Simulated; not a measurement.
## Isomers

Structures of C$_{3}$H$_{4}$N (charge -1), singlet, relaxed at PBE0-D4/def2-TZVPD (vibrations not checked; lower isomers may exist, and structures with a doubtful reference or unclear bonds are left out). Basis: def2-TZVPPD; cores frozen in the correlated methods. B3LYP uses VWN-RPA correlation.

(1) Rank them by CCSD(T) energy, lowest first, and give each one's height above the lowest. Links in brackets join atoms within 1.22 times the sum of their covalent radii (1.1 for two metals). (An estimate is asked for; the value comes from the calculation.)
A.
C₃H₄N ([CH2][CH][C][NH]), total charge -1
```
8
angstrom
C 0.1307 0.5033 -1.0068
N -0.0512 1.7732 -0.9001
C -0.3661 -0.4561 -0.0723
C 0.1794 -0.8934 1.0924
H 0.4218 2.2370 -1.6804
H -1.2326 -1.0063 -0.4535
H -0.2011 -1.7732 1.6025
H 1.0711 -0.4296 1.5038
```
B.
C₃H₄N ([CH3][CH][C][N]), total charge -1
```
8
angstrom
C -0.1251 1.2803 -0.4088
C 0.5374 0.2380 0.4458
C 0.1063 -1.0699 0.3905
N -0.2955 -2.1781 0.3684
H 0.1632 1.2846 -1.4832
H 0.0816 2.2937 -0.0376
H -1.2165 1.1667 -0.3949
H 1.5870 0.3852 0.6899
```
C.
C₃H₄N ([CH]1[CH2][CH][N]1), total charge -1
```
8
angstrom
C -1.2076 -0.2064 0.9431
N -0.4292 0.8964 1.1223
C 0.4619 0.5218 0.1632
C -0.3032 -0.7548 -0.1500
H -2.3013 -0.1782 0.9853
H 1.5418 0.6738 0.2600
H -0.7525 -0.8252 -1.1517
H 0.2232 -1.6946 0.0734
```
D.
C₃H₄N ([C]1[CH2][CH2][N]1), total charge -1
```
8
angstrom
C -0.6433 0.9799 0.9639
N -1.3085 -0.1295 0.6951
C 0.5452 0.5852 0.0272
C -0.2984 -0.6698 -0.2233
H 0.7076 1.2485 -0.8343
H 1.5120 0.4357 0.5288
H -0.6579 -0.8203 -1.2575
H 0.1434 -1.6299 0.1001
```

(2) Do PBE-D4, r2SCAN-D4, PBE0-D4, B3LYP-D4, wB97M-V, HF, MP2 give the same order? (Judge from chemistry; the calculation decides.)

The T1 diagnostic stays at or below 0.020. The highest PBE0 orbital of the anion lies well above zero, so the extra electron may be unbound in the gas phase. The restricted Hartree–Fock reference is unstable towards an unrestricted one at one or more of these structures.

For scale, one of the runs: CCSD(T)/def2-TZVPPD, 216 basis functions, launched by `dft run in.yaml --threads 2 --pin off --events-out ev --progress --plain --max-ram 4352MiB`. The run took 120 s on 2 CPU threads of an Arm Neoverse V1 (shared host), with 3.3 GiB of host memory at its peak.

## Answers

(1) By the calculation: B (0.0 kJ/mol), A (157.9 kJ/mol), D (212.3 kJ/mol), C (227.9 kJ/mol). Heights count from the lowest.

(2) Computed: Lowest first: PBE-D4 B < A < C < D; r2SCAN-D4 B < A < C < D; MP2 B < A < C < D. The others agree with CCSD(T).
